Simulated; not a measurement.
A search over several starts for the lowest SCF solution of C4H5 at the given spin, in a small basis.

```yaml
crystal:
  periodic: [false, false, false]
  atoms:
    - {symbol: C, position_ang: [-1.372059, 0.323201, -0.450849]}
    - {symbol: C, position_ang: [-0.092916, -0.040505, -0.051088]}
    - {symbol: C, position_ang: [1.137563, 0.253260, 0.670499]}
    - {symbol: C, position_ang: [-0.855487, -0.876226, -0.855272]}
    - {symbol: H, position_ang: [1.818076, -0.615700, 0.717140]}
    - {symbol: H, position_ang: [-2.206569, 1.041102, -0.450577]}
    - {symbol: H, position_ang: [-0.976484, -1.816630, -1.414319]}
    - {symbol: H, position_ang: [1.648483, 1.095335, 0.148978]}
    - {symbol: H, position_ang: [0.899382, 0.636164, 1.685469]}
basis:
  gaussian: {orbitals: def2-SVP}
magnetization: {spin_polarized: true, initial_magnetization: 1}
hamiltonian: {xc: pbe0, dispersion: d4}
output: {orbitals: {seedname: orbitals}}
```

```sh
$ dft run in.yaml --threads 4 --pin off --events-out ev --progress --plain --max-ram 3916MiB
```

Output, abridged:

```
Functional definition: PBE0
922 factors; their error is unknown
mean field evaluation 1: about -4210.8943 eV, gradient 3.2e1 eV
mean field evaluation 2: about -4210.9613 eV, gradient 3.2e1 eV
mean field evaluation 4: about -4216.4723 eV, gradient 1.5e0 eV
mean field evaluation 8: about -4216.4865 eV, gradient 2.0e-1 eV
mean field evaluation 16: about -4216.4841 eV, gradient 1.9e-3 eV
mean field evaluation 32: about -4216.3615 eV, gradient 6.3e-1 eV
mean field -4216.48413683 eV, -154.9529339928 hartree, gradient 7.7e-6 eV, S^2 0.777709; 2 other end points of the search recorded, 0 dependent functions left out
reference -4216.48416080 eV, -154.9529348739 hartree; 15, 14 occupied and 66, 67 virtual orbitals, 922 factors
Total energy: -4216.59949867 eV, -154.9571734623 hartree
```

Run time 1.8 s (4 threads of Arm Neoverse V2 on a shared host).

The structure comes from a short search, and lower isomers may exist.
